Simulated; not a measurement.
Stretching the Si1–O2 bond in SiO (multiplicity 1 held). Energies count from the point at 1.513 Å.


Restricted levels (R-, RO-) in cc, def2 and unpolarised 6-31G sets keep to the state of the molecule at rest. Active spaces are followed from rest. Full CI gives the lowest state of the spin. Left out are points that failed, MP2 points that dive below the minimum, coupled-cluster points behind a jump of the amplitudes or a sharp parting from full CI or MRCI, small-basis points behind a change of solution, and semi-empirical points at long bonds. Levels need not reach the same state.

Frozen-core correlation.

Codes used: the program with Gaussian orbitals. Each number belongs to the level named beside it.

Energies in kcal/mol.

| R (Å) | R-SCS-MP2/6-31G | R-CCSDT(Q)/6-31G | CASSCF(10,8)/6-31G | SC-NEVPT2 on CASSCF(10,8)/6-31G | FIC-MRCISD+Q on CASSCF(10,8)/6-31G | FCI/6-31G |
|---|---|---|---|---|---|---|
| 1.211 | 166.6 | 165.6 | 164.3 | 165.6 | 165.1 | 165.5 |
| 1.362 | 43.5 | 43.0 | 42.2 | 43.0 | 42.8 | 43.0 |
| 1.513 | 0.0 | 0.0 | 0.0 | 0.0 | 0.0 | 0.0 |
| 1.664 | -5.7 | -5.5 | -4.0 | -5.3 | -5.2 | -5.3 |
| 1.816 | 6.1 | 5.8 | 9.3 | 6.4 | 6.7 | 6.5 |
| 2.043 | 42.6 | 29.9 | 40.1 | 34.7 | 34.9 | 34.8 |
| 2.270 | 115.7 | -6.7 | 70.5 | 63.5 | 63.1 | 63.3 |
| 2.648 | 182.1 | 176.4 | 106.6 | 100.3 | 98.1 | 98.8 |
| 3.026 | 207.9 | 190.0 | 124.3 | 121.0 | 117.3 | 118.4 |
| 3.480 | 222.3 | 201.6 | 132.0 | 131.1 | 126.9 | 128.3 |
| 4.086 | 229.8 | 208.3 | 132.6 | 134.0 | 130.8 | 132.2 |
| 4.842 | 232.3 | 210.0 | 133.1 | 134.6 | 131.6 | 133.5 |
| 6.053 | 233.0 | left out | 133.3 | 134.9 | 131.9 | 133.8 |

Doubts at one or more of the structures used: a restricted determinant that unrestricted orbitals would lower (R-SCS-MP2/6-31G, R-CCSDT(Q)/6-31G); T1 above 0.05 (R-CCSDT(Q)/6-31G).
